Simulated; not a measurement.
Program: an electronic-structure code.

input.yaml

```yaml
crystal:
  periodic: [false, false, false]
  atoms:
    - { symbol: C, position_ang: [-0.154485, 0.206024, 1.881047] }
    - { symbol: C, position_ang: [-0.23735, 0.068082, 0.616183] }
    - { symbol: S, position_ang: [-0.367805, 0.207388, -1.047149] }
    - { symbol: H, position_ang: [0.995736, -0.066658, -1.603098] }
magnetization:
  spin_polarized: true
  initial_magnetization: 1
basis:
  gaussian: { orbitals: def2-SVP }
hamiltonian:
  xc: pbe0
  dispersion: d4
md:
  timestep: 0.5
  n_steps: 25
  ensemble: nvt_langevin
  initial_velocities: maxwell_boltzmann
  seed: 483292
  friction: 0.02
```

Launched with:

```bash
$ dft run input.yaml --threads 1 --pin off --max-ram 2048MiB --backend cpu --events-out ev --progress --plain --runs-dir out
```

Question: Does this input run?

Answer: The input was rejected before any iteration.

```
Error: invalid value for `md.temperature`: is required — the nvt_* ensembles, npt_langevin and the maxwell_boltzmann velocity draw need a target temperature in K
```

The PBE0-D4/def2-SVP dynamics run behind this (4 atoms in its input) lasted 0.02 s of wall time on one thread of AMD EPYC 9R45 (Zen 5). The host was shared, so the time is rough. The program was a development build.
